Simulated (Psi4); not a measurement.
# AlCl (aluminium monochloride): B2PLYP/aug-cc-pVTZ (density fitting, density fitting for correlation, sweep point 2)

Aim: the vertical ionisation energy of AlCl (aluminium monochloride) at B2PLYP/aug-cc-pVTZ (density fitting, density fitting for correlation, sweep point 2), from 2 runs. 

The calculation is run with Psi4 1.11.

### Step 1. The structure to begin with

The species is AlCl (2 atoms), meant as a singlet with charge 0. As SMILES, `[Al][Cl]`. Geometry: the measured bond length.

Bond lengths: Al1–Cl2 2.130 Å.

### Step 2. A single-point energy at B2PLYP/aug-cc-pVTZ (density fitting, density fitting for correlation, sweep point 2)

File job.inp:

```
memory 1600 mb

molecule {
  0 1
  Al     0.00000000     0.00000000     0.00000000
  Cl     0.00000000     0.00000000     4.02533018
  units bohr
  symmetry c1
}

set {
  basis                aug-cc-pVTZ
  puream               true
  scf_type             df
  dft_radial_points    99
  dft_spherical_points 590
  num_frozen_docc      10
}

result, w = energy("b2plyp", return_wfn=True)
```

Started as:

```
$ psi4 job.inp job.out -n 1
```

job.out, shortened:

```text
[...]
  Running in c1 symmetry.
[...]
  Nuclear repulsion =   54.902328533953948
[...]
  Multiplicity = 1
[...]
  Nalpha       = 15
  Nbeta        = 15
[...]
    Number of basis functions: 100
[...]
   @DF-RKS iter   1:  -702.35750864320016   -4.23468e-01   2.78267e-03 DIIS/ADIIS
[...]
   @DF-RKS iter   7:  -702.39032541576728   -4.07207e-08   4.03782e-07 DIIS
[...]
    Orbital Energies [Eh]
    ---------------------
    Doubly Occupied:
       1A   -102.907091     2A    -57.104654     3A     -9.897308
       4A     -7.534161     5A     -7.533069     6A     -7.533069
       7A     -4.480688     8A     -2.932604     9A     -2.932604
      10A     -2.930590    11A     -0.914495    12A     -0.465420
      13A     -0.384519    14A     -0.384519    15A     -0.284382
[...]
  @DF-RKS Final Energy:  -702.39032541576728
   => Energetics <=
    Nuclear Repulsion Energy =             54.9023285339539484
    One-Electron Energy =               -1082.1849509834155469
    Two-Electron Energy =                 347.2482835882012182
    DFT Exchange-Correlation Energy =     -22.3559865545069414
    Empirical Dispersion Energy =           0.0000000000000000
    VV10 Nonlocal Energy =                  0.0000000000000000
    Total Energy =                       -702.3903254157671654
[...]
 Multipole Moments:
 ------------------------------------------------------------------------------------
     Multipole            Electronic (a.u.)      Nuclear  (a.u.)        Total (a.u.)
 ------------------------------------------------------------------------------------
 L = 1.  Multiply by 2.5417464519 to convert [e a0] to [Debye]
 Dipole X            :         -0.0000000            0.0000000           -0.0000000
 Dipole Y            :          0.0000000            0.0000000            0.0000000
 Dipole Z            :         -0.8957276            0.2658241           -0.6299035
 Magnitude           :                                                    0.6299035
[...]
```

Run time: 3.9 s. Hardware: 1 thread of Intel Xeon 6975P-C (Granite Rapids), shared host; peak memory 0.62 GiB.

### Step 3. The doublet cation, same level

File job.dat:

```
memory 1600 mb

molecule m {
  1 2
  Al     0.00000000     0.00000000     0.00000000
  Cl     0.00000000     0.00000000     4.02533018
  units bohr
  symmetry c1
}

set {
  basis                aug-cc-pVTZ
  reference            uks
  puream               true
  scf_type             df
  dft_radial_points    99
  dft_spherical_points 590
  num_frozen_docc      10
  maxiter              150
}

e, wfn = energy('b2plyp', return_wfn=True)
```

Started as:

```
$ psi4 job.dat job.out -n 1
```

job.out, shortened:

```text
[...]
  Running in c1 symmetry.
[...]
  Nuclear repulsion =   54.902328533953948
[...]
  Multiplicity = 2
[...]
  Nalpha       = 15
  Nbeta        = 14
[...]
    Number of basis functions: 100
[...]
   @DF-UKS iter   1:  -702.01547532893949   -8.14346e-02   2.58447e-03 ADIIS/DIIS
[...]
   @DF-UKS iter   9:  -702.06053707258218   -4.01468e-08   1.27130e-07 DIIS
[...]
   @S^2 Observed:                7.558165631E-01
[...]
    Orbital Energies [Eh]
    ---------------------
    Alpha Occupied:
       1A   -103.159525     2A    -57.438743     3A    -10.145779
       4A     -7.787685     5A     -7.780072     6A     -7.780072
       7A     -4.810046     8A     -3.261389     9A     -3.261389
      10A     -3.260302    11A     -1.155116    12A     -0.719511
      13A     -0.610924    14A     -0.610924    15A     -0.581506
    Alpha Virtual:
      16A     -0.267256    17A     -0.267256    18A     -0.172856
      19A     -0.118666    20A     -0.082542    21A     -0.082542
      22A     -0.082472    23A     -0.082467    24A     -0.072239
      25A     -0.055214    26A     -0.055214    27A     -0.050685
[...]
  @DF-UKS Final Energy:  -702.06053707258218
   => Energetics <=
    Nuclear Repulsion Energy =             54.9023285339539484
    One-Electron Energy =               -1074.0247782903586540
    Two-Electron Energy =                 339.2915922882032191
    DFT Exchange-Correlation Energy =     -22.2296796043807170
    Empirical Dispersion Energy =           0.0000000000000000
    VV10 Nonlocal Energy =                  0.0000000000000000
    Total Energy =                       -702.0605370725821786
[...]
 Multipole Moments:
 ------------------------------------------------------------------------------------
     Multipole            Electronic (a.u.)      Nuclear  (a.u.)        Total (a.u.)
 ------------------------------------------------------------------------------------
 L = 1.  Multiply by 2.5417464519 to convert [e a0] to [Debye]
 Dipole X            :         -0.0000000            0.0000000           -0.0000000
 Dipole Y            :          0.0000000            0.0000000            0.0000000
 Dipole Z            :         -2.7642074            0.2658241           -2.4983833
 Magnitude           :                                                    2.4983833
[...]
```

Wall time 6 s (1 thread of Intel Xeon 6975P-C (Granite Rapids), shared host); peak memory 0.62 GiB.

### Step 4. What came out

At B2PLYP/aug-cc-pVTZ (density fitting, density fitting for correlation, sweep point 2), 10 core orbitals frozen:

```
                                                                quantity          value
                                              singlet AlCl: total energy  -702.47206 Eh
                         singlet AlCl: HOMO energy (SCF part's orbitals)       -7.74 eV
                         singlet AlCl: LUMO energy (SCF part's orbitals)       -0.72 eV
                       singlet AlCl: HOMO–LUMO gap (SCF part's orbitals)        7.02 eV
                                            doublet cation: total energy  -702.13335 Eh
doublet cation: HOMO energy (SCF part's orbitals) (highest over α and β)      -15.82 eV
 doublet cation: LUMO energy (SCF part's orbitals) (lowest over α and β)      -10.23 eV
                                                    doublet cation: ⟨S²⟩          0.756
                      vertical ionisation energy (to the doublet cation)       9.217 eV
```

In words: The vertical ionisation energy comes to 9.22 eV (889 kJ/mol). The negative HOMO energy of the first species, 7.74 eV, lies 1.48 eV below that difference.
